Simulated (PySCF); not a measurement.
Numbering as in the mapped SMILES `[CH3:1][CH2:2][CH2:3][CH2:4][NH2:5]`. Hydrogens are named by the atom that carries them.

GIAO shifts from PySCF 2.14.0 with density-fitted response routines on PBE0-D3(BJ)/def2-SVP geometries (one conformer, non-relativistic, equivalent nuclei averaged), against TMS at the same level and in the same medium; PCM means IEF-PCM chloroform.

Measured (solution, not stated per compound (mostly CDCl3 or CCl4); Pretsch, Buehlmann, Badertscher, Structure Determination of Organic Compounds, 4th ed. (2009)): H(C4) 2.69, H(C3) 1.43, H(C2) 1.35, H(C1) 0.92 ppm.

Q: Which unscaled values do PBE0/pcSseg-1, gas; PBE0/pcSseg-1, PCM; WP04/pcSseg-1, PCM; wB97X-D/pcSseg-1, PCM give, and how close are they?

A: 
```csv
atoms,measured,"PBE0/pcSseg-1, gas","PBE0/pcSseg-1, PCM","WP04/pcSseg-1, PCM","wB97X-D/pcSseg-1, PCM"
H(C4),2.69,2.63,2.58,2.43,2.53
H(C3),1.43,1.24,1.06,1.05,1.04
H(C2),1.35,1.11,1.15,1.13,1.12
H(C1),0.92,1.02,0.99,0.96,0.99
```

Mean absolute error for 1H: PBE0/pcSseg-1, gas 0.15, PBE0/pcSseg-1, PCM 0.19, WP04/pcSseg-1, PCM 0.22, wB97X-D/pcSseg-1, PCM 0.21 ppm.

Wall times with 16 atoms in the input: PBE0/pcSseg-1 NMR shielding (2 runs), 12 to 36 s each; WP04/pcSseg-1 NMR shielding, 35 s; wB97X-D/pcSseg-1 NMR shielding, 43 s. They ran on one thread (processor not recorded). Each time covers all that its run computed.
